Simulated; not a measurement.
## Band gap of cubic perovskite KNbO3 (cubic high-temperature phase) at several levels of theory

No measured value is used here.

| level (code) | value (eV) |
|---|---|
| LDA+SOC | 1.41 (indirect) |
| BLYP | ___ |
| PBE+SOC | 1.50 (indirect) |
| PBEsol+SOC | 1.44 (indirect) |
| r²SCAN+SOC | ___ |
| B3LYP (VWN-RPA form) | 3.16 |
| HSE06+SOC | 2.73 (indirect) |
| PBE0 | 3.51 |
| r²SCAN0 | 3.82 |
| r²SCANh | ___ |
| Hartree–Fock | 10.96 |

### Question
Complete the blanks.

### Answer

- BLYP, value (eV): 1.59
- r²SCAN+SOC, value (eV): 1.86 (indirect)
- r²SCANh, value (eV): 2.65

Computed values are for a static lattice. Spin–orbit coupling is included only where a level's name says +SOC; with heavier elements it mostly lowers gaps and can invert bands.  Values are at the measured cell. Cutoffs and k meshes differ between the levels. The program's density-functional and Hartree–Fock values are scalar-relativistic unless marked +SOC, with PAW data made under PBE.
